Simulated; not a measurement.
System: bcc Ta. Method: HSE06 (PAW).

An unreconstructed slab of the (110) face, with its geometry taken from r²SCAN and held fixed under HSE06, has 6 atoms, two equal faces of 7.729 Å² each and an energy of -59593.8753 eV. A bulk cell of 2 atoms with the same orientation and in-plane k mesh has -19865.4711 eV. Energies are extrapolated to zero smearing.

Settings: plane-wave cutoff 500 eV, 10×10×1 k mesh (along the axes of the cell as run), Fermi–Dirac smearing 0.1 eV, scalar-relativistic PAW data made under PBE.

Worked out: γ = (E_slab − N E_bulk per atom)/2A = [-59593.8753 − 6 × (-19865.4711/2)]/(2 × 7.729) = 0.1642 eV/Å². With 16.022 J/m² per eV/Å² this is 2.63 J/m², or 1.27 eV per surface cell and face.

Note: exact exchange on metals is sensitive to the k mesh and can open a false gap; the run warned that its exchange threshold was loose for the stress.

The program is a code for electronic structure.
